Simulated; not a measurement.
## How the bulk modulus of pyrite RuS₂ moves with the method

No measured value is used here.

| level (code) | value (GPa) | cell (Å³/atom) |
|---|---|---|
| LDA | … | 14.24 |
| PBE | 173 | 15.02 |
| PBEsol | 197 | 14.48 |
| r²SCAN | 183 | 14.89 |

Fill in the missing entries.


- LDA, value (GPa): 208

Each level is taken at its own relaxed cell. Cutoffs differ between the levels. The program's density-functional and Hartree–Fock values are scalar-relativistic unless marked +SOC, with PAW data made under PBE.
